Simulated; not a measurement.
**Zinc-blende CdS (metastable phase): smallest direct gap on the k points sampled by level of theory**

No measured gap is used here.

r²SCAN-D4 is at its own relaxed cell (25.10 Å³/atom), the other levels at the measured cell (24.62 Å³/atom).

Problem. Put these levels in order of the smallest direct gap on the k points sampled that they give for zinc-blende CdS (metastable phase), smallest first: Hartree–Fock, LDA+SOC, PBE+SOC, r²SCAN-D4, r²SCANh.

Solution. LDA+SOC (0.87 eV), PBE+SOC (1.15 eV), r²SCAN-D4 (1.57 eV), r²SCANh (2.19 eV), Hartree–Fock (8.51 eV)

Computed values are for a static lattice. Spin–orbit coupling is included only where a level's name says +SOC; with heavier elements it mostly lowers gaps and can invert bands.  Values are at the measured cell; r²SCAN-D4 at the level's own equilibrium cell. Cutoffs and k meshes differ between the levels. The program's density-functional and Hartree–Fock values are scalar-relativistic unless marked +SOC, with PAW data made under PBE.
